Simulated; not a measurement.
# A rate constant, worked out

An elementary step of C₂H₃N, closed shell (C₂H₃N (CC#N) → C₂H₃N ([C][N][CH3]); C–C broken or loosened, C–N formed or tightened). The start structure is the reactant molecule, and the electronic barrier above it is 2.776 eV by CCSD(T) at an estimated basis limit (MP2 extrapolated from triple and quadruple zeta, plus CCSD(T) − MP2 in triple zeta). Computed with an electronic-structure code (basis: def2-TZVPP and def2-QZVPP); correlated methods freeze the cores. Extrapolation: Hartree–Fock as exp(−7.88 √X), correlation as X^−2.97. Harmonic wavenumbers at PBE0-D4/def2-TZVP, in cm⁻¹:

Start: 390, 390, 951, 1053, 1053, 1401, 1464, 1464, 2393, 3070, 3151, 3151.

Saddle: 407i, 219, 649, 990, 993, 1321, 1459, 1465, 2032, 3099, 3191, 3238.

(1) Work out the transition-state-theory rate constant at 400 K from these numbers alone (harmonic vibrations; rotation, path degeneracy and anharmonicity left out), and the Wigner tunnelling factor. Use 1 cm⁻¹ = 1.2398 × 10⁻⁴ eV and k_B = 8.617 × 10⁻⁵ eV/K.

T1 diagnostic: at most 0.019.

Results:

(1) Zero-point energies, half the sums: start 19931/2 cm⁻¹ = 1.2356 eV; saddle, real modes only, 18656/2 cm⁻¹ = 1.1565 eV.
Barrier with zero-point energy: 2.776 + 1.1565 − 1.2356 = 2.6969 eV.
k_BT = 0.03447 eV, so the barrier is 78.24 k_BT.
Vibrational partition functions from the zero-point level, ln q = −Σ ln(1 − exp(−hν/k_BT)): start 0.661, saddle 0.786.
k = (k_BT/h) exp(ln q‡ − ln q) exp(−E0/k_BT), with log₁₀(k_BT/h in s⁻¹) = 12.92: log₁₀ k = 12.92 + (0.125 − 78.24)/2.3026 = -21.00, so k ≈ 1 × 10^(-21) s⁻¹.
Wigner factor: 1 + (hν‡/k_BT)²/24 = 1 + (1.46)²/24 = 1.09. A change of 1 kcal/mol (0.043 eV) in the barrier would change k by a factor of 3.5 at this temperature.

Labels in which every atom is bracketed show which atoms are joined, not bond orders.

For scale, one of the runs: CCSD(T)/def2-TZVPP, 135 basis functions, launched by `dft run in.yaml --threads 2 --pin off --events-out ev --progress --plain --max-ram 4352MiB`. The run took 9.5 s on 2 CPU threads of an Arm Neoverse V1 (shared host), with 0.73 GiB of host memory at its peak.
